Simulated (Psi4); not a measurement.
**C4H5N ((Z)-2-Butenenitrile): OMP2/6-31G(d) (density fitting for correlation, spherical functions)**

Aim: the energy change on altering one bond length of C4H5N ((Z)-2-Butenenitrile) at OMP2/6-31G* (density fitting for correlation, spherical functions), from 2 runs. 

Program for the calculation: Psi4 1.11.

1 further run of the same task is left out (set aside as unsound or not needed). Runs told in other sessions of the task aren't counted.

## Step 1: The molecule

C4H5N has 10 atoms, charge 0, and is taken as a singlet. SMILES: `C/C=C\C#N`. Geometry: relaxed at PBE0-D4/def2-TZVP.

Bond lengths: C1–C2 1.482 Å, C2–C3 1.335 Å, C3–C4 1.422 Å, C4–N5 1.153 Å, C1–H6 1.090 Å, C1–H7 1.094 Å, C1–H8 1.094 Å, C2–H9 1.087 Å, C3–H10 1.084 Å. Some angles: C1–C2–C3 125.9°, C2–C3–C4 122.8°, C3–C4–N5 179.4°, C1–C2–H9 117.0°, C3–C2–H9 117.1°, C2–C1–H6 112.1°, C2–C1–H7 110.3°, C2–C1–H8 110.3°, C2–C3–H10 121.1°, C4–C3–H10 116.1°.

## Step 2: A single-point energy at OMP2/6-31G(d) (density fitting for correlation, spherical functions)

File job.py:

```python
import psi4

psi4.set_memory(2200000000)
psi4.set_num_threads(1)
psi4.set_output_file('output.dat', False)

mol = psi4.geometry("""
C     -1.65228204    -1.70719748     0.62245689
C      0.94399379    -0.70067265     0.92732640
C      1.89036863     1.32883651    -0.23419376
C      0.46472145     2.81353764    -1.96106329
N     -0.67189212     4.03165510    -3.36418493
H     -2.76825980    -0.58541826    -0.69698769
H     -1.58931636    -3.66066407    -0.05351704
H     -2.62428157    -1.74879035     2.44740320
H      2.18896426    -1.70714079     2.21326613
H      3.81800266     1.93581654     0.09949408
units au
symmetry c1
""")

psi4.set_options({
    'basis': '6-31G*',
    'puream': True,
    'e_convergence': 1e-09,
    'd_convergence': 1e-08,
    'scf_type': 'pk',
    'num_frozen_docc': 5,
})

e, wfn = psi4.energy("omp2", molecule=mol, return_wfn=True)
print(f'total energy {e:.8f} hartree = {e * 27.211386:.5f} eV')
```

Command:

```
python job.py
```

output.dat:

```text
[...]
  Running in c1 symmetry.
[...]
  Nuclear repulsion =  142.540530482370741
[...]
  Multiplicity = 1
[...]
  Nalpha       = 18
  Nbeta        = 18
[...]
    Number of basis functions: 80
[...]
   @RHF iter   1:  -208.69195912765895   -1.07156e+00   5.36563e-03 DIIS/ADIIS
[...]
   @RHF iter  14:  -208.80726055798590   -1.76215e-12   3.51558e-09 DIIS
[...]
    Orbital Energies [Eh]
    ---------------------
    Doubly Occupied:
       1A    -15.574541     2A    -11.282176     3A    -11.275285
       4A    -11.273537     5A    -11.241751     6A     -1.218338
       7A     -1.115703     8A     -0.985684     9A     -0.842354
      10A     -0.696203    11A     -0.668065    12A     -0.594541
      13A     -0.563949    14A     -0.554980    15A     -0.534506
      16A     -0.504874    17A     -0.459927    18A     -0.375750
[...]
  @RHF Final Energy:  -208.80726055798590
   => Energetics <=
    Nuclear Repulsion Energy =            142.5405304823707411
    One-Electron Energy =                -563.1712547220024589
    Two-Electron Energy =                 211.8234636816458192
    Total Energy =                       -208.8072605579858987
[...]
 Multipole Moments:
 ------------------------------------------------------------------------------------
     Multipole            Electronic (a.u.)      Nuclear  (a.u.)        Total (a.u.)
 ------------------------------------------------------------------------------------
 L = 1.  Multiply by 2.5417464519 to convert [e a0] to [Debye]
 Dipole X            :          1.3947673           -0.8290765            0.5656908
 Dipole Y            :          4.2890222           -5.5089214           -1.2198991
 Dipole Z            :         -2.7051745            3.8731559            1.1679813
 Magnitude           :                                                    1.7811065
[...]
	Warning: cc_lambda option is changed to TRUE
	For this residual convergence, default PCG convergence is:     1.00e-07
[...]
	DF-MP2 Total Energy (a.u.)         :  -209.45991723412232
[...]
	DF-MP2 Total Energy (a.u.)         :  -209.46975022874798
[...]
	DF-OMP2 Total Energy (a.u.)        :  -209.46975022873883
[...]
```

The script printed:

```text
total energy -209.46975023 hartree = -5699.96223 eV
```

It took 27 s on 1 thread of AMD EPYC 7R43 (Zen 3), shared host; peak memory 0.27 GiB.

## Step 3: The distorted shape, same level

File c4h5n_ase.py:

```python
import numpy as np
from ase.calculators.psi4 import Psi4
from ase import Atoms

atoms = Atoms(['C', 'C', 'C', 'C', 'N', 'H', 'H', 'H', 'H', 'H'], positions=[
    [-0.497134, -1.296251, 0.786307],
    [0.876756, -0.763621, 0.947637],
    [1.377556, 0.310349, 0.332987],
    [0.245920, 1.488860, -1.037750],
    [-0.355550, 2.133460, -1.780250],
    [-1.087684, -0.702631, 0.088087],
    [-0.463814, -2.329981, 0.428597],
    [-1.011494, -1.318261, 1.752027],
    [1.535566, -1.296221, 1.628127],
    [2.397616, 0.631549, 0.509567],
])
calc = Psi4(atoms=atoms, method='omp2', basis='6-31G*', memory='2200MB', num_threads=1, charge=0, multiplicity=1, label='psi4-calc', reference='rhf')
calc.psi4.set_options({'puream': True, 'e_convergence': 1e-09, 'd_convergence': 1e-08, 'scf_type': 'pk', 'num_frozen_docc': 5})
atoms.calc = calc

print(f'energy: {atoms.get_potential_energy():.6f} eV')
```

Command:

```
python c4h5n_ase.py
```

psi4-calc.dat:

```text
[...]
  Running in c1 symmetry.
[...]
  Nuclear repulsion =  130.496292167782286
[...]
  Multiplicity = 1
[...]
  Nalpha       = 18
  Nbeta        = 18
[...]
    Number of basis functions: 80
[...]
   @RHF iter   1:  -208.55189218732065   -1.59298e+00   5.95486e-03 DIIS/ADIIS
[...]
   @RHF iter  15:  -208.68512365181010   -7.38964e-13   3.57911e-09 DIIS
[...]
    Orbital Energies [Eh]
    ---------------------
    Doubly Occupied:
       1A    -15.555149     2A    -11.356305     3A    -11.301600
       4A    -11.272255     5A    -11.250908     6A     -1.189375
       7A     -1.118509     8A     -0.974436     9A     -0.785211
      10A     -0.698175    11A     -0.608492    12A     -0.601691
      13A     -0.572424    14A     -0.560491    15A     -0.483063
      16A     -0.454309    17A     -0.447348    18A     -0.415701
[...]
  @RHF Final Energy:  -208.68512365181010
   => Energetics <=
    Nuclear Repulsion Energy =            130.4962921677822862
    One-Electron Energy =                -539.0719528820566211
    Two-Electron Energy =                 199.8905370624642615
    Total Energy =                       -208.6851236518101018
[...]
 Multipole Moments:
 ------------------------------------------------------------------------------------
     Multipole            Electronic (a.u.)      Nuclear  (a.u.)        Total (a.u.)
 ------------------------------------------------------------------------------------
 L = 1.  Multiply by 2.5417464519 to convert [e a0] to [Debye]
 Dipole X            :          1.0986992           -0.1426118            0.9560874
 Dipole Y            :          4.5217605           -6.2238207           -1.7020602
 Dipole Z            :         -3.0059418            4.7046619            1.6987201
 Magnitude           :                                                    2.5878103
[...]
	Warning: cc_lambda option is changed to TRUE
	For this residual convergence, default PCG convergence is:     1.00e-07
[...]
	DF-MP2 Total Energy (a.u.)         :  -209.34372448191607
[...]
	DF-MP2 Total Energy (a.u.)         :  -209.35822757749065
[...]
	DF-OMP2 Total Energy (a.u.)        :  -209.35822757748159
[...]
```

Standard output:

```text
energy: -5696.927548 eV
```

Wall time 26 s (1 thread of AMD EPYC 7R43 (Zen 3), shared host); peak memory 0.29 GiB.

## Step 4: Summary of results

At OMP2/6-31G* (density fitting for correlation, spherical functions), 5 core orbitals frozen:

| quantity | value |
| --- | --- |
| first shape: total energy | -209.46975 Eh |
| first shape: HOMO energy (Hartree–Fock orbitals) | -10.22 eV |
| first shape: LUMO energy (Hartree–Fock orbitals) | 2.94 eV |
| first shape: HOMO–LUMO gap (Hartree–Fock orbitals) | 13.16 eV |
| first shape: correlation energy (5 core orbitals frozen) | -662.5 mEh |
| distorted shape: total energy | -209.35823 Eh |
| distorted shape: HOMO energy (Hartree–Fock orbitals) | -11.31 eV |
| distorted shape: LUMO energy (Hartree–Fock orbitals) | 2.23 eV |
| distorted shape: HOMO–LUMO gap (Hartree–Fock orbitals) | 13.54 eV |
| distorted shape: correlation energy (5 core orbitals frozen) | -673.1 mEh |
| energy change with the C3–C4 bond stretched from 1.422 to 2.133 Å | 3.035 eV |

With the C3–C4 bond stretched from 1.422 to 2.133 Å the energy rises by 3.03 eV (293 kJ/mol). The first shape isn't relaxed at this level, so the change isn't measured from a minimum.
